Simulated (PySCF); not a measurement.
Task: Give a PBE0-D3(BJ)/def2-SVP geometry of 3-methyl-1,4-pentadiene (`C(=C)C(C=C)C`).

Result: 
```
atom  x, y, z in Å
C1     1.905   -0.487    1.456
C2     0.882   -0.834    0.674
C3     0.023    0.089   -0.153
C4     0.491    1.540   -0.154
C5    -1.403   -0.018    0.321
C6    -2.416   -0.521   -0.385
H7     2.457   -1.237    2.027
H8     2.237    0.550    1.557
H9     0.593   -1.891    0.619
H10    0.050   -0.290   -1.192
H11   -0.147    2.148   -0.812
H12    0.441    1.976    0.857
H13    1.530    1.624   -0.507
H14   -1.584    0.350    1.340
H15   -2.270   -0.901   -1.402
H16   -3.428   -0.573    0.024
```

Any rigid rotation of these coordinates is as good. Atoms count from 1 in this order. The 5 C–C bonds span 1.333 Å (C5=C6, drawn double) to 1.524 Å (C3–C4, drawn single), a spread of 0.191 Å. Of the pairs four or more bonds apart, C4···H8 is among the closest relative to their van der Waals radii: 2.64 Å, 91 % of the sum of Bondi's values.

Bonds between heavy atoms (Å): C1=C2 1.334, C2–C3 1.508, C3–C4 1.524, C3–C5 1.507, C5=C6 1.333.

Computed with PBE0-D3(BJ)/def2-SVP geometry optimisation, gas phase (PySCF).

Point group: C1 (no symmetry element, even within 0.4 Å). Not checked by PBE0-D3(BJ)/def2-SVP frequencies. One conformer, not necessarily the lowest (C1–C2–C3–C4 6°, C2–C3–C5–C6 -113°).

Run time: the PBE0-D3(BJ)/def2-SVP geometry optimisation behind this (16 atoms in its input) needed 30 s of wall time on one thread (processor not recorded).
